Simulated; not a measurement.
Input file:

```yaml
crystal:
  periodic: [false, false, false]
  atoms:
    - { symbol: Al, position_ang: [0.000152, -0.000135, -0.004855] }
    - { symbol: Cl, position_ang: [-0.000248, 0.000246, 2.669714] }
    - { symbol: H, position_ang: [1.394876, -0.000267, -0.828713] }
    - { symbol: H, position_ang: [-1.394326, -0.000268, -0.829131] }
    - { symbol: H, position_ang: [-0.000455, 0.000427, 4.062985] }
magnetization:
  spin_polarized: true
  initial_magnetization: 1
basis:
  gaussian: { orbitals: def2-SVP }
hamiltonian:
  xc: lda
md:
  timestep: 0.5
  n_steps: 200
  ensemble: nve
  temperature: 100.0
  initial_velocities: maxwell_boltzmann
  seed: 3200
```

Command:

```bash
$ dft run input.yaml --threads 1 --pin off --max-ram 2048MiB --backend cpu --events-out ev --progress --plain --runs-dir out
```

Hardware: 1 thread of Arm Neoverse V1, on a shared host.

Question: Roughly how long does this run take, and how much memory?

Answer: 2.8 min, with a peak of 0.1 GiB, for 201 ionic steps.
